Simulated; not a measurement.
Antifluorite Na2Se, treated with r²SCAN (PAW).

Settings: plane-wave cutoff 560 eV, 8×8×8 k mesh, Fermi–Dirac smearing 0.01 eV, scalar-relativistic PAW data made under PBE.

Response to compression and expansion:

| V (Å³/atom) | P (GPa) | direct gap at Γ (eV) |
|---|---|---|
| 24.443 | 1.86 | 2.857 |
| 24.963 | 1.17 | 2.790 |
| 25.483 | 0.55 | 2.726 |
| 26.003 | 0.00 | 2.665 |
| 26.523 | -0.50 | 2.606 |
| 27.043 | -0.95 | 2.550 |
| 27.563 | -1.35 | 2.496 |

A straight line through the gaps at Γ against ln V gives a volume deformation potential dE_g(Γ)/d ln V of -3.0 eV: the gap at Γ widens under compression.

Spin–orbit coupling is not included.
